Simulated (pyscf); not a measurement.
This saddle point was located with ωB97X-D3(BJ)/def2-SVP in PySCF.

```xyz
10

O      0.6546     0.0484     1.9106
Zr    -0.3274    -0.0287    -0.0246
O     -1.1608    -1.7102     0.3434
O     -1.4499     1.4967     0.1369
Cl     0.0064    -0.2181    -2.3789
H      0.7737    -0.7498     2.4410
H     -1.7342    -2.4722     0.2545
H     -2.1476     2.1521     0.1139
H      1.4824     0.1512     1.0286
H      1.7073     0.2536     0.0123
```

Surface: singlet, charge 0. Lowest wavenumbers (cm⁻¹): 1108i, 68, 134, 148, 163.

Problem. What reaction is this the transition state of?

Solution. HO–Zr(OH)(OH)–Cl (SMILES [OH][Zr]([OH])([OH])[Cl]) + H₂ (SMILES [H][H]) ⇌ H₂O (SMILES O) + HO–ZrH(OH)–Cl (SMILES [OH][ZrH]([OH])[Cl]), a four-centre exchange read from left to right: O–Zr, H–H broken and H–O, H–Zr formed. At ωB97M-D3(BJ)/def2-TZVP it lies +1.40 eV from the left side and -0.15 eV from the right (each side as separated species at their lowest minima found). On the product side the descent ends in an adduct with a O–Zr contact, 0.72 eV under the separated species and 0.46 eV under the saddle at ωB97X-D3(BJ)/def2-TZVP. At ωB97M-D3(BJ) the saddle lies under the separated products, which points to a path from their complex (located at ωB97X-D3(BJ) alone), and parting the products costs more than the saddle. What is counted as broken (O–Zr) persists as a longer contact in the product adduct; parting that adduct is a step of its own. At the saddle there is also a short H–Zr contact that neither side keeps. One saddle was located; it need not be the lowest between these sides. Elements past Kr carry the def2 core potentials, without spin-orbit coupling.
